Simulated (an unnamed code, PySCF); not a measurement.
Molecule: C$_{2}$H (charge 0, doublet). It need not be the lowest isomer of its formula. 
Coordinates optimised at B3LYP-D3(BJ)/def2-TZVP (unnamed code):
```xyz
3

H      0.0000     0.0000    -1.5362
C      0.0000     0.0000    -0.4720
C      0.0000     0.0000     0.7280
```
Charge 0, spin multiplicity 2.

Total electronic energies in hartree. Cores are frozen in the correlated levels unless marked. UHF or UKS for open shells. Spin-orbit coupling is left out. No relativistic terms. CBS(X,Y): correlation extrapolated as X^-3; Hartree-Fock from the larger set. [CCSD(T)-MP2]/basis is that difference in the basis named.

The UHF reference is spin-contaminated (<S^2> 0.36 over the pure value in the largest basis). The T1 diagnostic of CCSD in the largest basis is 0.062, which is high, so the coupled-cluster rows are less sure than usual.

```tsv
level	program	energy (Eh)
HF/cc-pVDZ	unnamed code	-76.15679
HF/def2-TZVPP	unnamed code	-76.18005
HF/cc-pVQZ	unnamed code	-76.18236
RI-HF/aug-cc-pVTZ	unnamed code	-76.17797
PBE/def2-TZVPD	unnamed code	-76.53242
r2SCAN0-D4/def2-TZVPD	unnamed code + dftd4	-76.58003
r2SCAN0/def2-TZVPD	unnamed code	-76.57982
M06-2X/def2-TZVPD	PySCF	-76.60756
LC-wPBE-D3(BJ)/def2-TZVPD	unnamed code + dftd3	-76.57157
B2GP-PLYP-D3(BJ)/def2-TZVPD	unnamed code + dftd3	-76.55163
MP2/aug-cc-pVDZ	unnamed code	-76.36078
MP2/def2-TZVPP	unnamed code	-76.42122
RI-MP2/aug-cc-pVQZ	unnamed code	-76.44303
RI-MP2/def2-TZVPPD	unnamed code	-76.42194
RI-MP2/CBS(aug-cc-pVTZ,aug-cc-pVQZ)	unnamed code	-76.4540
SCS-MP2/6-31G	unnamed code	-76.25157
SCS-MP2/cc-pwCVTZ	unnamed code	-76.41836
SCS-MP2/def2-TZVPPD	unnamed code	-76.41551
CCSD/6-31G*	unnamed code	-76.37929
CCSD/def2-QZVPPD	unnamed code	-76.47163
CCSD(T)/def2-QZVPP	unnamed code	-76.48736
RI-MP2/CBS(def2-TZVPP,def2-QZVPP)+[CCSD(T)-MP2]/def2-TZVPP	unnamed code	-76.5012
CCSD(T)/CBS(def2-TZVPPD,def2-QZVPPD)	unnamed code	-76.4983
```

Totals of different functionals don't rank their quality; only differences between species are comparable.
